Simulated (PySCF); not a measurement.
C4H4F2.
Numbering: `[CH:1]#[C:2][C:3]([CH3:4])([F:5])[F:6]` (hydrogens: H7 on C1; H8, H9, H10 on C4)

Geometry (PBE0-D3(BJ)/def2-SVP, Å), atoms numbered from 1 in this order:
```
atom  x, y, z in Å
C1     2.2232    0.6417    0.4369
C2     1.1771    0.1029    0.1637
C3    -0.1212   -0.5190   -0.1474
C4    -1.2836    0.1196    0.5712
F5    -0.0666   -1.8388    0.1708
F6    -0.3299   -0.4520   -1.4881
H7     3.1588    1.1148    0.6752
H8    -1.3602    1.1791    0.2949
H9    -2.2022   -0.4052    0.2748
H10   -1.1463    0.0354    1.6569
```

Computed with PySCF at PBE0/pcSseg-1 and PBE0/def2-SVPD, non-relativistic, on one gas-phase PBE0-D3(BJ)/def2-SVP geometry that isn't relaxed in the solvent. The solvent is an IEF-PCM continuum (Bondi radii, 1.10 Å for H, scaled by 1.2). Only the electrostatic response of the medium enters.

Gas phase at PBE0/pcSseg-1: HOMO -8.69 eV, LUMO 0.19 eV, dipole 2.38 D.

**Question.** What does the continuum do to the energy, the frontier levels and the dipole at PBE0/pcSseg-1 in chloroform and methanol?

**Answer.** 
```json
{"solvent": "chloroform", "ε": "4.711", "E(solvent) − E(gas) (kcal/mol)": "-3.18", "polarisation term (kcal/mol)": "-3.49", "distortion of the solute (kcal/mol)": "0.31", "HOMO (eV)": "-8.68", "LUMO (eV)": "0.21", "dipole (D)": "2.75"}
{"solvent": "methanol", "ε": "32.61", "E(solvent) − E(gas) (kcal/mol)": "-4.34", "polarisation term (kcal/mol)": "-4.90", "distortion of the solute (kcal/mol)": "0.56", "HOMO (eV)": "-8.69", "LUMO (eV)": "0.20", "dipole (D)": "2.89"}
```

The polarisation term is half the interaction of the solute with the surface charges that it induces; the rest is the cost of distorting the solute's density. The sum is the electrostatic part of solvation alone. From chloroform to methanol the lowering changes by a factor 1.36, Onsager's factor (ε − 1)/(2ε + 1) by 1.34 and ε itself by 6.9.

**Question.** Which radius a makes the point-dipole formula ΔE = −[(ε − 1)/(2ε + 1)]·μ²/a³ give the value in methanol, with the gas-phase dipole?

**Answer.** μ = 0.936 au and |ΔE| = 0.00691 Eh give a = 2.08 Å; the farthest nucleus lies 3.37 Å from the centroid of the nuclei, so such a sphere wouldn't even hold the nuclei. The formula assumes a rigid point dipole at the centre of a sphere.

**Question.** Give the dipole vector in the frame of the coordinates (D, pointing from negative to positive charge), gas and methanol.

**Answer.** Gas (0.04, 1.83, 1.52), solvent (0.09, 2.23, 1.83). Its length changes by +21 % and its direction by less than 1°.

**Question.** Which IAO charges (PBE0/pcSseg-1) respond most in chloroform (means over atoms taken as equivalent)?

**Answer.** 
| atoms | environment | gas (e) | solvent (e) | change |
| --- | --- | --- | --- | --- |
| H7 | alkyne hydrogen | +0.210 | +0.226 | +0.016 |
| C2 | alkyne carbon | -0.066 | -0.081 | -0.015 |
| F5/F6 | fluorine of a CF2 group | -0.294 | -0.302 | -0.008 |
| H8/H9/H10 | methyl hydrogen | +0.165 | +0.171 | +0.006 |
| C4 | methyl carbon | -0.440 | -0.443 | -0.003 |
| C1 | terminal alkyne carbon | -0.185 | -0.183 | +0.002 |
| C3 | CF2 carbon | +0.574 | +0.573 | -0.001 |

Gas phase at PBE0/def2-SVPD: HOMO -8.73 eV, LUMO 0.02 eV, dipole 2.40 D.

**Question.** What does the continuum do to the energy, the frontier levels and the dipole at PBE0/def2-SVPD in chloroform?

**Answer.** 
| solvent | ε | E(solvent) − E(gas) (kcal/mol) | polarisation term (kcal/mol) | distortion of the solute (kcal/mol) | HOMO (eV) | LUMO (eV) | dipole (D) |
| --- | --- | --- | --- | --- | --- | --- | --- |
| chloroform | 4.711 | -3.15 | -3.50 | 0.35 | -8.70 | 0.07 | 2.84 |

**Question.** How does the static polarisability (PBE0/def2-SVPD, frozen core, with the continuum's full static response) change?

**Answer.** 
| medium | isotropic (au) | principal values (au) | ⟨r²⟩ of the electrons (bohr²) |
| --- | --- | --- | --- |
| gas | 48.4 | 40.2, 41.9, 63.1 | 522.9 |
| chloroform | 57.6 | 48.3, 49.7, 74.8 | 522.0 |

The isotropic value in chloroform is 1.19 times the gas-phase one; no cavity-field correction is applied. ⟨r²⟩ is taken about the centre of nuclear charge.

Wall times with 10 atoms in the input: PBE0/pcSseg-1 NMR shielding (3 runs), 13 to 14 s each; TDDFT PBE0/def2-SVPD (2 runs), 24 to 83 s each. They ran on one thread of Arm Neoverse N1. This isn't a like-for-like benchmark. The hosts were shared with other jobs, which can slow a run.
